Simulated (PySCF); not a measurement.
Donors bound to Al(CH3)3. Isolated molecules, 0 K electronic values unless said otherwise. One relaxed conformer stands for each flexible species; it need not be the lowest. Strings in code marks are SMILES.

The four lowest singlet excitations (Tamm–Dancoff). Level of theory: PBE-D3(BJ)/def2-TZVP // PBE0-D3(BJ)/def2-SVP (PySCF 2.14.0). Excitations are Tamm–Dancoff values on a coarser integration grid. The basis has no diffuse functions, so Rydberg states are missing or too high.

| state | energy (eV) | wavelength (nm) | oscillator strength |
|---|---|---|---|
| S1 | 4.59 | 270 | 0.009 |
| S2 | 4.59 | 270 | 0.009 |
| S3 | 6.22 | 199 | 0.051 |
| S4 | 6.22 | 199 | 0.051 |

Task: Which member gives these states?
A. [Al(CH3)3(pyridine)]
B. `[CH3][Al]([CH3])[CH3]`
C. [Al(CH3)3(NH3)]
D. `c1ccncc1`

Result: C, [Al(CH3)3(NH3)]
